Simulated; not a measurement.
A nudged elastic band was laid between two geometries of BFH$_{2}$O (5 atoms, charge 0, multiplicity 1).

All numbers below come from RKS PBE-D4/def2-SVP.

| Property | Result |
| --- | --- |
| movable images | 5 |
| climbing image | yes |
| spring | 5.0 eV/Å² |
| optimiser | quadratic models (default) |
| start path | through a guess of the saddle point |
| force threshold | 0.03 eV/Å |
| iteration limit | 60 |
| end points | relaxed |

Image 0:

```xyz
5
Properties=species:S:1:pos:R:3
B 0.385 -0.015 0.084
O 0.578 -0.119 1.419
H -0.263 -0.210 1.907
H 1.341 0.104 -0.651
F -0.857 -0.042 -0.427
```

Image 6:

```xyz
5
Properties=species:S:1:pos:R:3
B -0.251 -0.487 -0.791
O 0.763 0.380 1.320
H 0.517 -0.421 1.825
H 1.482 0.038 0.751
F -1.326 0.208 -0.774
```

(1) What changes between the two ends?

(2) Give the energies along the band, and the barrier.

(3) What is the geometry of the highest image?

Results:

(1) Bonds broken: B1–O2, B1–H4. Bonds formed: O2–H4. BFH2O becomes BF + H2O.

(2) It converged. The highest image is number 4 of 0 to 6, 427.4 kJ/mol above the first end and 48.5 kJ/mol above the last; the last end lies 378.9 kJ/mol above the first. Neighbouring images differ by up to 2.0 eV, so the band resolves the path poorly. A vibrational analysis at the climbing image gives one clearly imaginary mode, 1212i cm⁻¹: a first-order saddle point. The orbitals stay closed-shell, which can raise the energy where a bond breaks towards radicals; this wasn't checked here.

```tsv
image	path coordinate (Å)	energy (kJ/mol)	B1–O2 (Å)	B1–H4 (Å)	O2–H4 (Å)
0	0.00	0.0	1.35	1.21	2.22
1	0.44	28.3	1.35	1.21	2.13
2	0.88	109.7	1.36	1.21	1.93
3	1.32	301.2	1.45	1.27	1.53
4	1.76	427.4	1.64	1.50	1.13
5	2.35	384.3	2.22	2.09	0.98
6	2.94	378.9	2.50	2.38	0.98
```

(3) 
```xyz
5
Properties=species:S:1:pos:R:3:forces:R:3
B 0.136 0.053 -0.440 0.00 0.00 0.00
O 0.639 0.260 1.103 0.00 0.00 0.00
H 0.219 -0.380 1.738 0.00 0.00 0.00
H 1.369 -0.206 0.374 0.00 0.00 0.00
F -1.177 -0.008 -0.443 0.00 0.00 0.00
```

Time of the run: 55 s on 1 thread of Intel(R) Xeon(R) Platinum 8559C (Emerald Rapids), on a shared host, peak memory 0.12 GiB.
